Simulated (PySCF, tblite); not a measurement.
# C3H8N+: Lewis adducts, part 3 of 4

tblite 0.8.0 and PySCF 2.14.0. Atoms count from 0. Earlier steps stand in the parts before.

### Step 23. Single point (CH₃−): wB97X-D3(BJ)/ma-def2-SVP in dichloromethane

Geometry: GFN2-xTB.

The job: settings as JSON, then the geometry in Å.

```
{"job": {"kind": "sp", "xc": "wB97X", "basis": "ma-def2-SVP", "d3": "d3bj", "grid": 2, "solvent": "dichloromethane"}, "charge": -1, "multiplicity": 1}
C      0.011892     0.008874     0.369951
H      1.020904    -0.134785    -0.154118
H     -0.622212    -0.813711    -0.114189
H     -0.390116     0.949167    -0.147352
```

The log of the run:

```text
final grid: 27328 points
cycle   1  E = -39.9302967903  dE = -2.488e-03  |g| = 3.692e-02  |ddm| = 2.392e-01
cycle   2  E = -39.9306482922  dE = -3.515e-04  |g| = 2.634e-02  |ddm| = 8.525e-02
cycle   3  E = -39.9308882232  dE = -2.399e-04  |g| = 5.457e-03  |ddm| = 2.986e-02
cycle   4  E = -39.9309359018  dE = -4.768e-05  |g| = 1.479e-03  |ddm| = 3.351e-02
cycle   5  E = -39.9309421037  dE = -6.202e-06  |g| = 2.966e-04  |ddm| = 1.403e-02
cycle   6  E = -39.9309422822  dE = -1.785e-07  |g| = 5.749e-05  |ddm| = 2.535e-03
cycle   7  E = -39.9309422871  dE = -4.952e-09  |g| = 1.320e-05  |ddm| = 3.518e-04
converged SCF energy = -39.9309422871
```

Run time: 0.22 s. Hardware: 1 thread of Arm Neoverse V2, shared host.

### Step 24. Relaxing the molecule with GFN2-xTB

This step treats C₃H₁₀NO+, `C=[N+](C)C.O`.

The job: settings as JSON, then the geometry in Å.

```
{"job": {"kind": "relax", "xc": "GFN2-xTB", "basis": "xTB"}, "charge": 1, "multiplicity": 1}
C     -0.616200     0.895900     0.980600
N     -0.102700     0.139200     0.117200
C      1.308700    -0.257600     0.215900
C     -0.816400    -0.416200    -0.987900
H     -1.680100     1.168000     0.919500
H     -0.075600     1.311400     1.800600
H      1.375700    -1.330800     0.262100
H      1.794100     0.201900     1.081600
H      1.821000     0.060000    -0.694100
H     -1.860000    -0.103500    -0.971200
H     -0.347000    -0.143200    -1.913400
H     -0.796700    -1.527600    -0.914900
O     -0.329800     2.100300     0.227200
H     -0.785400     2.415700    -0.568400
H      0.392800     2.728000     0.376600
```

The log of the run:

```text
step      E/eV     max force
  0    -488.45131    9.732
  1    -489.53221    5.750
  2    -490.32367    2.705
  3    -490.79942    3.148
  4    -490.96921    1.531
  5    -491.13154    1.576
  6    -491.32438    1.653
  7    -491.39731    1.090
  8    -491.42662    0.459
  9    -491.43965    0.441
 10    -491.45370    0.384
 11    -491.46119    0.286
 12    -491.47032    0.295
 13    -491.47963    0.318
 14    -491.49140    0.447
 15    -491.50497    0.402
 16    -491.52019    0.258
 17    -491.53526    0.438
 18    -491.54807    0.515
 19    -491.56367    0.358
 20    -491.44360    3.093
 21    -491.57729    0.209
 22    -491.58462    0.189
 23    -491.42568    3.579
 24    -491.59452    0.193
 25    -491.60178    0.190
 26    -491.44671    3.485
 27    -491.61019    0.171
 28    -491.61591    0.173
 29    -491.59660    1.620
 30    -491.62435    0.164
 31    -491.62770    0.208
 32    -491.63068    0.485
 33    -491.63248    0.264
 34    -491.63430    0.073
 35    -491.63588    0.075
 36    -491.63660    0.073
 37    -491.63696    0.072
 38    -491.63751    0.073
 39    -491.63807    0.061
 40    -491.63859    0.051
 41    -491.63915    0.070
 42    -491.63999    0.112
 43    -491.64132    0.143
 44    -491.64287    0.137
 45    -491.64444    0.102
 46    -491.64611    0.076
 47    -491.64755    0.079
 48    -491.64864    0.064
 49    -491.64938    0.042
 50    -491.64982    0.039
 51    -491.65006    0.036
 52    -491.65026    0.049
 53    -491.65048    0.052
 54    -491.65070    0.039
 55    -491.65086    0.033
 56    -491.65100    0.029
 57    -491.65111    0.024
 58    -491.65120    0.019
 59    -491.65124    0.010
```

Step by step: (not every step is listed) (the energy doesn't fall at every step)

```tsv
step	energy from step 0 (eV)	largest force (eV/Å)
0	0.0000	9.7319
1	-1.0809	5.7503
2	-1.8724	2.7046
3	-2.3481	3.1484
4	-2.5179	1.5314
5	-2.6802	1.5757
6	-2.8731	1.6527
7	-2.9460	1.0899
8	-2.9753	0.4590
12	-3.0190	0.2948
16	-3.0689	0.2583
20	-2.9923	3.0933
24	-3.1432	0.1933
28	-3.1646	0.1729
32	-3.1794	0.4850
36	-3.1853	0.0733
40	-3.1873	0.0509
44	-3.1916	0.1374
48	-3.1973	0.0639
52	-3.1990	0.0489
54	-3.1994	0.0391
55	-3.1996	0.0334
56	-3.1997	0.0293
57	-3.1998	0.0241
58	-3.1999	0.0193
59	-3.1999	0.0105
```

Distances of close pairs at the start and the end, largest changes first:

```tsv
bond	before (Å)	after (Å)	change (Å)
C0–O12	1.449	2.280	+0.831
N1–C2	1.469	1.438	-0.031
C3–H11	1.114	1.090	-0.023
C0–H4	1.100	1.079	-0.021
C3–H10	1.073	1.091	+0.018
C2–H6	1.076	1.090	+0.014
C0–N1	1.258	1.271	+0.014
C0–H5	1.066	1.079	+0.013
```

The next job starts from the end point, and lists it.

### Step 25. Harmonic vibrations with GFN2-xTB

The job: settings as JSON, then the geometry in Å.

```
{"job": {"kind": "ir", "xc": "GFN2-xTB", "basis": "xTB"}, "charge": 1, "multiplicity": 1}
C     -0.628114     0.760840     0.984758
N     -0.096167    -0.055048     0.167672
C      1.293572    -0.420068     0.233664
C     -0.814634    -0.615126    -0.945522
H     -1.679788     0.994669     0.923304
H     -0.068282     1.137935     1.826593
H      1.393789    -1.505708     0.228636
H      1.762390    -0.023009     1.130677
H      1.819549    -0.030959    -0.639819
H     -1.865094    -0.336023    -0.916569
H     -0.380440    -0.261616    -1.882131
H     -0.734324    -1.702542    -0.929620
O     -0.174901     2.719654    -0.091471
H     -0.887890     3.193035    -0.532460
H      0.342683     3.385243     0.373486
```

The log of the run:

```text
mode    cm-1     km/mol
  1      77.9     16.73
  2      93.9      7.69
  3     110.9      4.17
  4     117.1     12.57
  5     171.8      3.34
  6     196.1     92.52
  7     340.4     57.37
  8     409.0    211.16
  9     421.5     13.15
 10     464.5    103.47
 11     491.2      1.45
 12     748.5      0.07
 13     890.1     12.94
 14     969.0      4.87
 15    1002.8      0.00
 16    1030.5      1.02
 17    1057.5      0.09
 18    1120.4      1.34
 19    1130.7     20.97
 20    1281.0      1.82
 21    1364.9      8.22
 22    1399.4     22.52
 23    1404.3     49.15
 24    1423.1      0.02
 25    1430.2     17.94
 26    1438.6     55.76
 27    1451.9     26.64
 28    1511.3    116.54
 29    1709.2     33.76
 30    3012.7      0.09
 31    3015.0      1.68
 32    3029.6      0.02
 33    3034.6      0.27
 34    3067.3      0.59
 35    3068.3      0.91
 36    3085.0     10.77
 37    3124.1      3.17
 38    3586.9     63.53
 39    3593.9     56.51
ZPE 340.190  H(298)-E 365.758  G(298)-E 256.160 kJ/mol  S 367.59 J/(mol K)
```

Which atoms move in the most intense modes:

```tsv
cm⁻¹	km/mol	atoms
196	92.5	C0 41 %, O12 28 %
340	57.4	H13 46 %, H14 45 %
409	211.2	H14 30 %, H13 28 %, N1 17 %, O12 16 %
464	103.5	N1 42 %
1439	55.8	H9 25 %, H7 24 %, H8 14 %, H10 13 %
1511	116.5	H14 46 %, H13 46 %
3587	63.5	H14 52 %, H13 41 %
3594	56.5	H13 54 %, H14 43 %
```

### Step 26. Single point (C3H10NO+): wB97X-D3(BJ)/ma-def2-SVP

Geometry: GFN2-xTB.

The job, as its differences from that of step 25:

```diff
@@ -1,2 +1,2 @@
-{"job": {"kind": "ir", "xc": "GFN2-xTB", "basis": "xTB"}, "charge": 1, "multiplicity": 1}
+{"job": {"kind": "sp", "xc": "wB97X", "basis": "ma-def2-SVP", "d3": "d3bj", "grid": 2}, "charge": 1, "multiplicity": 1}
 C     -0.628114     0.760840     0.984758
```

The log of the run:

```text
coarse grid: 11608 points
cycle   1  E = -249.8635814247  dE =  8.166e-01  |g| = 6.025e-01  |ddm| = 3.606e+00
cycle   2  E = -249.8831392282  dE = -1.956e-02  |g| = 5.871e-01  |ddm| = 9.214e-01
cycle   3  E = -249.9473417011  dE = -6.420e-02  |g| = 6.677e-02  |ddm| = 3.872e-01
cycle   4  E = -249.9482270009  dE = -8.853e-04  |g| = 2.423e-02  |ddm| = 8.639e-02
cycle   5  E = -249.9483654443  dE = -1.384e-04  |g| = 6.873e-03  |ddm| = 3.155e-02
cycle   6  E = -249.9483758894  dE = -1.045e-05  |g| = 2.534e-03  |ddm| = 7.791e-03
cycle   7  E = -249.9483774943  dE = -1.605e-06  |g| = 4.587e-04  |ddm| = 3.170e-03
final grid: 109544 points
cycle   8  E = -249.9814413648  dE = -1.999e-05  |g| = 3.315e-03  |ddm| = 2.077e-02
cycle   9  E = -249.9814420960  dE = -7.312e-07  |g| = 3.061e-03  |ddm| = 4.966e-03
cycle  10  E = -249.9814437869  dE = -1.691e-06  |g| = 3.169e-04  |ddm| = 2.033e-03
cycle  11  E = -249.9814438133  dE = -2.648e-08  |g| = 1.607e-04  |ddm| = 4.582e-04
cycle  12  E = -249.9814438197  dE = -6.355e-09  |g| = 3.429e-05  |ddm| = 2.309e-04
converged SCF energy = -249.9814438197
```

It took 4.5 s on 1 thread of Arm Neoverse V2, shared host; peak memory 0.58 GiB.

### Step 27. Single point (H2O): wB97X-D3(BJ)/ma-def2-SVP

Geometry: GFN2-xTB.

The job: settings as JSON, then the geometry in Å.

```
{"job": {"kind": "sp", "xc": "wB97X", "basis": "ma-def2-SVP", "d3": "d3bj", "grid": 2}, "charge": 0, "multiplicity": 1}
O      0.010365     0.377659    -0.005300
H     -0.765734    -0.185763    -0.022359
H      0.778330    -0.196972     0.002552
```

The log of the run:

```text
coarse grid: 2328 points
cycle   1  E = -76.3164403463  dE = -8.690e-02  |g| = 5.268e-01  |ddm| = 1.344e+00
cycle   2  E = -76.3223320067  dE = -5.892e-03  |g| = 5.229e-01  |ddm| = 6.058e-01
cycle   3  E = -76.3702413467  dE = -4.791e-02  |g| = 2.718e-02  |ddm| = 2.823e-01
cycle   4  E = -76.3703857961  dE = -1.444e-04  |g| = 4.528e-03  |ddm| = 2.562e-02
cycle   5  E = -76.3703934117  dE = -7.616e-06  |g| = 7.008e-04  |ddm| = 1.265e-02
final grid: 21952 points
cycle   6  E = -76.3886074156  dE = -7.120e-06  |g| = 3.170e-03  |ddm| = 8.388e-03
cycle   7  E = -76.3886074636  dE = -4.797e-08  |g| = 3.305e-03  |ddm| = 3.690e-03
cycle   8  E = -76.3886093424  dE = -1.879e-06  |g| = 9.481e-05  |ddm| = 1.711e-03
cycle   9  E = -76.3886093480  dE = -5.507e-09  |g| = 1.535e-05  |ddm| = 2.769e-04
converged SCF energy = -76.3886093480
```

Run time: 0.13 s. Hardware: 1 thread of Arm Neoverse V2, shared host.

### Step 28. Single point (C3H10NO+): wB97X-D3(BJ)/ma-def2-SVP in dichloromethane

Geometry: GFN2-xTB.

The job: settings as JSON, then the geometry in Å.

```
{"job": {"kind": "sp", "xc": "wB97X", "basis": "ma-def2-SVP", "d3": "d3bj", "grid": 2, "solvent": "dichloromethane"}, "charge": 1, "multiplicity": 1}
C     -0.628114     0.760840     0.984758
N     -0.096167    -0.055048     0.167672
C      1.293572    -0.420068     0.233664
C     -0.814634    -0.615126    -0.945522
H     -1.679788     0.994669     0.923304
H     -0.068282     1.137935     1.826593
H      1.393789    -1.505708     0.228636
H      1.762390    -0.023009     1.130677
H      1.819549    -0.030959    -0.639819
H     -1.865094    -0.336023    -0.916569
H     -0.380440    -0.261616    -1.882131
H     -0.734324    -1.702542    -0.929620
O     -0.174901     2.719654    -0.091471
H     -0.887890     3.193035    -0.532460
H      0.342683     3.385243     0.373486
```

The log of the run:

```text
final grid: 109544 points
cycle   1  E = -250.0635264273  dE = -4.577e-04  |g| = 8.241e-03  |ddm| = 1.649e-01
cycle   2  E = -250.0635637649  dE = -3.734e-05  |g| = 3.785e-03  |ddm| = 3.931e-02
cycle   3  E = -250.0635689944  dE = -5.229e-06  |g| = 1.950e-03  |ddm| = 1.086e-02
cycle   4  E = -250.0635705271  dE = -1.533e-06  |g| = 7.088e-04  |ddm| = 6.195e-03
cycle   5  E = -250.0635706757  dE = -1.486e-07  |g| = 1.560e-04  |ddm| = 1.370e-03
cycle   6  E = -250.0635706894  dE = -1.372e-08  |g| = 6.595e-05  |ddm| = 3.829e-04
cycle   7  E = -250.0635706910  dE = -1.638e-09  |g| = 2.385e-05  |ddm| = 1.661e-04
converged SCF energy = -250.0635706910
```

Run time: 4.9 s. Hardware: 1 thread of Arm Neoverse V2, shared host; peak memory 0.73 GiB.

### Step 29. Single point (H2O): wB97X-D3(BJ)/ma-def2-SVP in dichloromethane

Geometry: GFN2-xTB.

The job: settings as JSON, then the geometry in Å.

```
{"job": {"kind": "sp", "xc": "wB97X", "basis": "ma-def2-SVP", "d3": "d3bj", "grid": 2, "solvent": "dichloromethane"}, "charge": 0, "multiplicity": 1}
O      0.010365     0.377659    -0.005300
H     -0.765734    -0.185763    -0.022359
H      0.778330    -0.196972     0.002552
```

The log of the run:

```text
final grid: 21952 points
cycle   1  E = -76.3980537039  dE = -7.305e-04  |g| = 1.749e-02  |ddm| = 7.397e-02
cycle   2  E = -76.3981171132  dE = -6.341e-05  |g| = 1.462e-02  |ddm| = 2.720e-02
cycle   3  E = -76.3981583839  dE = -4.127e-05  |g| = 2.691e-03  |ddm| = 9.986e-03
cycle   4  E = -76.3981630682  dE = -4.684e-06  |g| = 4.073e-04  |ddm| = 7.201e-03
cycle   5  E = -76.3981632192  dE = -1.510e-07  |g| = 6.456e-05  |ddm| = 1.304e-03
cycle   6  E = -76.3981632225  dE = -3.342e-09  |g| = 8.620e-06  |ddm| = 2.301e-04
converged SCF energy = -76.3981632225
```

Wall time 0.15 s (1 thread of Arm Neoverse V2, shared host).

### Step 30. Relaxing the molecule with GFN2-xTB

This step treats C5H14NO+, `C=[N+](C)C.COC`.

The job: settings as JSON, then the geometry in Å.

```
{"job": {"kind": "relax", "xc": "GFN2-xTB", "basis": "xTB"}, "charge": 1, "multiplicity": 1}
C     -0.616200     0.895900     0.980600
N     -0.102700     0.139200     0.117200
C      1.308700    -0.257600     0.215900
C     -0.816400    -0.416200    -0.987900
H     -1.680100     1.168000     0.919500
H     -0.075600     1.311400     1.800600
H      1.375700    -1.330800     0.262100
H      1.794100     0.201900     1.081600
H      1.821000     0.060000    -0.694100
H     -1.860000    -0.103500    -0.971200
H     -0.347000    -0.143200    -1.913400
H     -0.796700    -1.527600    -0.914900
O     -0.329800     2.100300     0.227200
C      0.997600     2.511300    -0.089400
C     -1.301100     2.972000    -0.322700
H      1.652100     1.793300     0.405400
H      1.171500     2.540300    -1.160200
H      1.188100     3.501100     0.323400
H     -1.201400     3.975300     0.094400
H     -2.251100     2.543800    -0.036200
H     -1.227300     3.023200    -1.411900
```

The log of the run:

```text
step      E/eV     max force
  0    -660.47163    8.804
  1    -661.38408    5.600
  2    -661.95681    2.451
  3    -662.37574    1.955
  4    -662.58481    1.592
  5    -662.81477    1.016
  6    -662.93006    1.211
  7    -663.06094    1.477
  8    -663.17109    1.211
  9    -663.27619    0.703
 10    -663.33261    0.639
 11    -663.39918    0.488
 12    -663.43403    0.321
 13    -663.45770    0.243
 14    -663.47527    0.341
 15    -663.49384    0.375
 16    -663.50942    0.294
 17    -663.52298    0.239
 18    -663.53545    0.240
 19    -663.54802    0.281
 20    -663.55830    0.263
 21    -663.56569    0.200
 22    -663.57212    0.155
 23    -663.57782    0.173
 24    -663.58215    0.165
 25    -663.58513    0.133
 26    -663.58747    0.105
 27    -663.59021    0.130
 28    -663.59375    0.157
 29    -663.59768    0.181
 30    -663.60158    0.181
 31    -663.60586    0.161
 32    -663.61058    0.184
 33    -663.61509    0.180
 34    -663.61907    0.135
 35    -663.62238    0.095
 36    -663.62465    0.066
 37    -663.62571    0.057
 38    -663.62619    0.046
 39    -663.62671    0.050
 40    -663.62744    0.051
 41    -663.62823    0.057
 42    -663.62890    0.057
 43    -663.62939    0.047
 44    -663.62975    0.034
 45    -663.63003    0.035
 46    -663.63027    0.043
 47    -663.63051    0.037
 48    -663.63081    0.044
 49    -663.63120    0.053
 50    -663.63177    0.059
 51    -663.63254    0.091
 52    -663.63364    0.109
 53    -663.63496    0.093
 54    -663.63612    0.058
 55    -663.63685    0.052
 56    -663.63730    0.044
 57    -663.63765    0.042
 58    -663.63794    0.031
 59    -663.63814    0.040
 60    -663.63829    0.029
 61    -663.63846    0.038
 62    -663.63865    0.036
 63    -663.63883    0.029
 64    -663.63900    0.032
 65    -663.63918    0.033
 66    -663.63946    0.040
 67    -663.63982    0.047
 68    -663.64013    0.034
 69    -663.64027    0.019
 70    -663.64033    0.018
 71    -663.64038    0.017
 72    -663.64046    0.026
 73    -663.64057    0.025
 74    -663.64066    0.022
 75    -663.64073    0.017
 76    -663.64078    0.012
 77    -663.64082    0.015
 78    -663.64086    0.012
 79    -663.64089    0.011
 80    -663.64091    0.010
 81    -663.64093    0.010
```

The steps of the relaxation: (not every step is listed)

```tsv
step	energy from step 0 (eV)	largest force (eV/Å)
0	0.0000	8.8042
1	-0.9125	5.6002
2	-1.4852	2.4512
3	-1.9041	1.9548
4	-2.1132	1.5918
5	-2.3431	1.0160
6	-2.4584	1.2114
7	-2.5893	1.4767
8	-2.6995	1.2115
14	-3.0036	0.3411
20	-3.0867	0.2631
26	-3.1158	0.1050
32	-3.1390	0.1842
38	-3.1546	0.0458
44	-3.1581	0.0336
50	-3.1601	0.0592
56	-3.1657	0.0440
62	-3.1670	0.0356
68	-3.1685	0.0340
74	-3.1690	0.0218
76	-3.1691	0.0124
77	-3.1692	0.0146
78	-3.1692	0.0116
79	-3.1693	0.0112
80	-3.1693	0.0100
81	-3.1693	0.0095
```

Close pairs (by a distance rule), those that changed most:

```tsv
bond	before (Å)	after (Å)	change (Å)
C0–O12	1.449	2.058	+0.609
C0–N1	1.258	1.288	+0.030
N1–C2	1.469	1.444	-0.025
C3–H11	1.114	1.091	-0.023
C0–H4	1.100	1.079	-0.021
C3–H10	1.073	1.091	+0.018
N1–C3	1.428	1.444	+0.016
C2–H6	1.076	1.091	+0.015
```

The next job starts from the end point, and lists it.

[end of part 3 of 4]
